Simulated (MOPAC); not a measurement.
MOPAC input (MNDO):

```
MNDO PRECISE GNORM=0.05 LET XYZ UHF MS=0.5 GEO-OK AUX(PRECISION=9) THREADS=1
C2H3S

C     0.04738600 1   -0.73399500 1   -0.76077700 1
S    -0.05175900 1   -0.05642200 1    0.82248600 1
C    -0.02223300 1    0.71256600 1   -0.86933800 1
H     0.77601300 1   -1.44171800 1   -1.12765100 1
H     0.86305100 1    1.29896600 1   -1.09971000 1
H    -0.96183100 1    1.17407000 1   -1.15172400 1
```

From the output:

```
                                                       MOPAC v23.2.5 Linux

          FINAL HEAT OF FORMATION =         53.42078 KCAL/MOL =     223.51253 KJ/MOL

          COSMO AREA              =         90.04 SQUARE ANGSTROMS
          COSMO VOLUME            =         74.64 CUBIC ANGSTROMS

          GRADIENT NORM           =          0.00626          =       0.00256 PER ATOM
          IONIZATION POTENTIAL    =          9.038994 EV
          ALPHA SOMO LUMO (EV)    =         -9.039  0.931
          BETA  SOMO LUMO (EV)    =        -10.123  0.520
          NO. OF ALPHA ELECTRONS  =          9
          NO. OF BETA  ELECTRONS  =          8
          MOLECULAR WEIGHT        =         59.1057         POINT GROUP:  Cs

          MOLECULAR DIMENSIONS (Angstroms)

            Atom       Atom       Distance
            H     6    H     4     3.04912
            S     2    H     5     2.31950
            H     6    S     2     1.46773

          SCF CALCULATIONS        =         22

   ATOM   CHEMICAL          X               Y               Z
  NUMBER   SYMBOL      (ANGSTROMS)     (ANGSTROMS)     (ANGSTROMS)

     1       C          0.20671966  *  -0.71875862  *  -0.71037044  *
     2       S         -0.07120752  *  -0.05023061  *   0.77938939  *
     3       C         -0.02724467  *   0.72683834  *  -0.81303449  *
     4       H          0.41681988  *  -1.61300931  *  -1.23812514  *
     5       H          0.80589257  *   1.40431887  *  -1.03517027  *
     6       H         -0.96852319  *   1.10322301  *  -1.23109980  *

                             CARTESIAN COORDINATES

   1    C        0.206719659    -0.718758619    -0.710370442
   2    S       -0.071207521    -0.050230606     0.779389390
   3    C       -0.027244670     0.726838339    -0.813034493
   4    H        0.416819877    -1.613009308    -1.238125135
   5    H        0.805892572     1.404318866    -1.035170270
   6    H       -0.968523189     1.103223009    -1.231099802

           Empirical Formula: C2 H3 S  =     6 atoms

      MOLECULAR POINT GROUP   :   Cs

          ALPHA EIGENVALUES
 -37.41954 -23.91004 -20.20803 -15.65022 -15.59618 -12.72947 -11.85448 -11.24220
  -9.03899   0.93142   1.95405   3.51044   3.80136   4.38780   4.85003

           BETA EIGENVALUES
 -36.74438 -23.30120 -19.80343 -15.40672 -15.35101 -12.51600 -11.76076 -10.12280
   0.51978   1.00720   2.51654   3.87904   4.10213   4.62737   5.08788

              NET ATOMIC CHARGES AND DIPOLE CONTRIBUTIONS

  ATOM NO.   TYPE          CHARGE      No. of ELECS.   s-Pop       p-Pop
    1          C          -0.317612        4.3176     1.28484     3.03277
    2          S           0.136083        5.8639     1.87122     3.99269
    3          C          -0.066837        4.0668     1.23104     2.83579
    4          H           0.144959        0.8550     0.85504
    5          H           0.051702        0.9483     0.94830
    6          H           0.051705        0.9483     0.94830
 DIPOLE           X         Y         Z       TOTAL
 POINT-CHG.    -0.103     0.330     0.429     0.551
 HYBRID         0.192    -0.130    -1.536     1.553
 SUM            0.088     0.200    -1.107     1.128

          ATOMIC ORBITAL ELECTRON POPULATIONS

     Atom    s        px        py        pz
    1  C   1.28484   1.10629   0.95231   0.97417
    2  S   1.87122   1.84256   1.15455   0.99558
    3  C   1.23104   0.96800   0.92361   0.94418
    4  H   0.85504
    5  H   0.94830
    6  H   0.94830

                    (SZ)    =    0.500000
                    (S**2)  =    0.762079

          ATOMIC ORBITAL SPIN POPULATIONS

    Atom   Total    s     px     py     pz
         Atomic
    1  C  1.0369  0.057  0.836  0.072  0.072
    2  S  0.0742  0.005  0.112 -0.024 -0.020
    3  C -0.0899 -0.008 -0.013 -0.047 -0.022
    4  H -0.0495 -0.049
    5  H  0.0141  0.014
    6  H  0.0141  0.014

 **********************
 *                    *
 * JOB ENDED NORMALLY *
 *                    *
 **********************

 == MOPAC DONE ==
```

The geometry given is a B3LYP-D3(BJ)/def2-TZVP minimum.
